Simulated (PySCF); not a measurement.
Compound: C2H2Cl2F2.
InChI=1S/C2H2Cl2F2/c3-1-2(4,5)6/h1H2

A linear-response calculation (PySCF, def2-SVPD basis, gas phase, vertical, core orbitals frozen in the response) gave these numbers; the functional is withheld.

Orbital energies (eV): HOMO-3 -9.85, HOMO-2 -9.72, HOMO-1 -9.27, HOMO -9.15, LUMO -0.22, LUMO+1 0.17, LUMO+2 0.67.

```csv
state,E (eV),f,"main configurations (H = HOMO, L = LUMO)"
S1,7.34,0.0012,"H→L (82%), H→L+1 (13%)"
S2,7.46,0.0028,"H-1→L (81%), H-1→L+1 (14%)"
S3,7.79,0.0004,"H-2→L (38%), H→L+1 (24%), H-3→L (18%)"
S4,7.84,0.0077,"H-2→L (36%), H-3→L (26%), H-1→L+1 (10%)"
S5,8.17,0.0009,"H-1→L+1 (39%), H→L+1 (32%), H-1→L (10%)"
S6,8.28,0.024,"H-3→L (31%), H-1→L+1 (30%), H→L+1 (19%)"
```

Triplets (Tamm–Dancoff): T1 6.60 eV, H→L (62%), H→L+1 (23%); T2 6.73 eV, H-1→L (64%), H-1→L+1 (20%); T3 6.98 eV, H-2→L (40%), H-2→L+1 (19%), H-3→L (16%); T4 7.00 eV, H-3→L (33%), H-2→L (22%), H-3→L+1 (12%).

Vertical ionisation energy by ΔSCF with the same functional: 11.43 eV. Mean static polarisability: 54.5 au.

Problem. Name the functional.
A. wB97X-D
B. HF
C. PBE
D. PBE0

Solution. D. PBE0 is a global hybrid with 25% exact exchange. In this run −ε(HOMO) = 9.15 eV differs from the ΔSCF value by -2.29 eV, and S1 differs from the orbital gap of 8.92 eV by -1.59 eV. The ratio −ε(HOMO)/IP is 0.80. Usual ranges for neutral molecules in this basis: 0.7 to 0.83 with PBE0, 0.5 to 0.7 with PBE, 0.89 to 0.99 with wB97X-D; with Hartree–Fock the ratio is 1 or more (Koopmans' value less the relaxation energy is the ΔSCF value).

Level of theory: TDDFT PBE0/def2-SVPD, vertical, gas phase, core orbitals frozen in the response in PySCF 2.14.0, density-fitted response routines. Isolated species at its PBE0-D3(BJ)/def2-SVP geometry (one conformer only).

Shape of the structure used: `[F:1][C:2]([F:3])([Cl:4])[CH2:5][Cl:6]`: F1–C2–C5–Cl6 177°.

Cost: the TDDFT PBE0/def2-SVPD run behind this (8 atoms in its input) needed 86 s on one thread of Arm Neoverse V2, with a peak memory of 0.75 GiB. The host was shared, so the time is rough.
